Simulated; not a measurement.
# What a trial cell of SrPb relaxes into

The calculation used an electronic-structure code, DFT PBE, scalar-relativistic, plane waves, PAW.

SrPb was placed on the rock salt structure type (Fm-3m, No. 225), with Sr in place of Na, Pb in place of Cl, at a guessed volume.

The final relaxation ran on this input, with the default PAW datasets:

```yaml
crystal:
  lattice:
    - [0.0, 3.4203763199, 3.4203763199]
    - [3.4203763199, 0.0, 3.4203763199]
    - [3.4203763199, 3.4203763199, 0.0]
  atoms:
    - { symbol: Sr, position: [0.0, 0.0, 0.0] }
    - { symbol: Pb, position: [0.5, 0.5, 0.5] }
basis:
  ecutwfc: 420
kpoints:
  mp_grid: { grid: [14, 14, 14] }
hamiltonian:
  xc: pbe
scf:
  occupations: { method: gaussian, width: 0.1 }
output:
  forces: true
  stress: true
  eigenvalues: true
relax:
  adjacent_minimum: "off"
  f_tol: 0.01
  max_steps: 80
  cell: { stress_tol: 0.05 }
```

Launched as:

```bash
dft run input.yaml --threads 1 --pin off --max-ram 2560MiB --backend cpu --events-out ev --progress --plain --runs-dir out
```

Time: 65 s on 1 thread of AMD EPYC (Zen 3), with other jobs on the host, peak memory 0.47 GiB.

The program printed at the end:

```
SCF converged after 6 iterations
Free energy (F): -15450.920142 eV
Harris-Foulkes:  -15450.920142 eV  (|F-HF|=5.46e-12)
Internal energy: -15450.895135 eV  (E = F + TS)
E sigma→0 (E₀):  -15450.907639 eV
Entropy (-TS):   -0.025007 eV (-12.504 meV/atom)
Fermi energy:    6.646277 eV
--- Per-component energies (eV) ---
  E_band       = -201.578219
  E_kinetic    = 533.750955
  E_local      = -2000.113542  (includes V_loc(G=0)·N_el)
  E_nonlocal   = 551.321773
  E_hartree    = 692.293601
  E_xc         = -392.169659
  E_vxc        = -292.166453  (∫ρ·V_xc dr)
  E_paw        = -13102.248800  (= ΣΔE_a)
  E_vpaw       = -378.958241  (= ΣTr[D̂ρ^β])
  E_aug_tail   = 0.000046  (compensation charges beyond the density's cutoff)
  E_ewald      = -1733.729510
  E_smearing   = -0.025007  (= −TS)
  E_closure    =  0.000000  (closes the sum)
  Σ components = -15450.920142   (vs F -15450.920142, Δ=0.00e0)
--- Forces (eV/Å), atoms counted from 1 ---
  atom   1  Sr     0.00000000     0.00000000     0.00000000
  atom   2  Pb     0.00000000     0.00000000     0.00000000
  max |Σ_I F_I| component: 8.33e-29 eV/Å
--- Stress (GPa, compression-positive) ---
        0.007156       0.000000       0.000000
        0.000000       0.007156       0.000000
        0.000000       0.000000       0.007156
  P = ⅓ Tr σ = 0.0072 GPa (0.072 kbar)
--- Relaxed structure (3 steps of the walk, 3 accepted, 1 SCFs on fresh bases) ---
  F+E_penalty+E_count = -15450.92014250 eV   max|allowed force component| = 4.250e-29 eV/Å   (the final SCF, on the basis selected at the relaxed cell)
  cell:  # Å, volume = 82.2330 Å³
    - [0.000000, 3.451480, 3.451480]
    - [3.451480, 0.000000, 3.451480]
    - [3.451480, 3.451480, 0.000000]
  atoms:
    - { symbol: Sr, position: [0.000000, 0.000000, 0.000000] }
    - { symbol: Pb, position: [0.5, 0.5, 0.5] }
```

Absolute energies hang on the potentials; compare differences alone.

The result has space group Fm-3m (No. 225). Sr has 6 Pb at 3.45 Å; Pb is coordinated by 6 Sr at 3.45 Å.

Against the elements it lies at -0.14 eV/atom. Formation energies are uncorrected and refer to the elements' standard structures at the same level.

For metals, differences of a few meV/atom aren't resolved. Spin–orbit coupling is left out.

Symmetry constrained the relaxation, so the result can be a saddle point.